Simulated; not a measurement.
Mulliken charges of `C#COC=N` from PBE/def2-TZVPP (PBE0-D4/def2-TZVP geometry).

| atom | x (Å) | y (Å) | z (Å) | charge (e) |
| --- | --- | --- | --- | --- |
| C1 | -0.127 | 1.195 | 1.545 | -0.154 |
| C2 | 0.472 | 0.513 | 0.764 | -0.038 |
| O3 | 1.127 | -0.225 | -0.079 | -0.156 |
| C4 | 0.375 | -0.867 | -1.066 | 0.053 |
| N5 | -0.855 | -0.817 | -1.237 | -0.210 |
| H6 | -0.632 | 1.808 | 2.252 | 0.229 |
| H7 | 1.057 | -1.439 | -1.686 | 0.118 |
| H8 | -1.325 | -0.225 | -0.549 | 0.158 |

By hand: the dipole of these point charges (1 e Å = 4.8032 D).

Σ q r = (-0.204, 0.166, 0.179) e Å, of length 0.318 e Å = 1.53 D.

How does the dipole of the full density compare? (Best estimate.)

The calculation gave: (0.089, 0.087, 0.131) e Å, 0.87 D; the point charges give 1.76 times that, at 70° from its direction.

Point charges leave out the atoms' own dipoles, such as those of lone pairs, and Mulliken's split depends on the basis, so the two needn't agree.

Wall-clock times of runs on this molecule (8 atoms): PBE0-D4/def2-TZVPP single point, 2.9 s; PBE0-D4/def2-TZVP relaxation, 26 s; PBE0-D4/def2-TZVP vibrational analysis, 1.8 min. They ran on 2 threads of Arm Neoverse V1. The hosts were shared with other jobs. The program was a development build.
